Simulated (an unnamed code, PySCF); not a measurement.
Gas-phase enthalpy of formation at 298 K, by the atomisation route, of C=[N] (SMILES; CH2N). Geometries: B3LYP-D3(BJ)/def2-TZVP minima from the unnamed code. Correlated levels leave the core frozen unless marked. Open shells are spin-unrestricted. Spin-orbit coupling is left out. No relativistic terms. CBS marks a two-point X^-3 extrapolation of the correlation energy; Hartree-Fock from the larger set. Markedly spin-contaminated UHF reference, which strains HF, MP2 and, less, CCSD(T): C=[N]. Thermal terms are rigid-rotor harmonic-oscillator values from B3LYP-D3(BJ) frequencies (PySCF) at 298.15 K and 1 atm. 1 Eh = 627.5095 kcal/mol.

```
species  count  E, CCSD(T)/CBS(def2-TZVPPD,def2-QZVPPD) (unnamed code) (Eh)  E, PBE/def2-TZVPD (unnamed code) (Eh)  measured ΔHf at 0 K (kcal/mol)  H(298) - H(0) of the element (kcal/mol)
-------  -----  -----------------------------------------------------  -------------------------------  ------------------------------  ---------------------------------------
C=[N]        1                                              -93.86370                        -93.90010                               -                                        -
C atom       1                                              -37.78954                        -37.79605                          169.98                                     0.25
H atom       2                                               -0.49998                         -0.49962                           51.63                                     1.01
N atom       1                                              -54.53021                        -54.53224                          112.53                                     1.04
```

Molecule: zero-point energy 15.74, H(298) - H(0) 2.43 kcal/mol. The route leaves out scalar relativity and anharmonic zero-point terms, the atoms' spin-orbit terms, and in the frozen-core level the core correlation. Atomic data: G2/97 table in ASE.

Q: Work out De, D0 and ΔHf at 0 and 298 K at both levels, and their errors against the measured value.

A: 
The atoms' values sum to 385.77 (0 K) and 3.31 (thermal), in kcal/mol.
- CCSD(T)/CBS(def2-TZVPPD,def2-QZVPPD): De = 341.36; D0 = 341.36 - 15.74 = 325.62; ΔHf(0 K) = 385.77 - 325.62 = 60.15; ΔHf(298 K) = 60.15 + 2.43 - 3.31 = 59.27; error +2.3.
- PBE/def2-TZVPD: De = 359.29; D0 = 359.29 - 15.74 = 343.55; ΔHf(0 K) = 385.77 - 343.55 = 42.22; ΔHf(298 K) = 42.22 + 2.43 - 3.31 = 41.34; error -15.7.
Measured: 57.0 kcal/mol (Active Thermochemical Tables 1.112 (ions: stationary electron), as tabulated in the package chemicals).
